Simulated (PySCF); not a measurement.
Isomers of C2H6O, B3LYP-D3(BJ)/def2-TZVP minima; one conformer of each, the lowest of an xTB search, which can miss the lowest at this level.

A: CCO

B: COC

Codes used: PySCF for 6-31G* rows. Each number belongs to the level named beside it.

**Question.** Order them by electronic energy (lowest first) at the level B3LYP/6-31G*.

**Answer.** A (0.000 eV), B (0.249 eV)
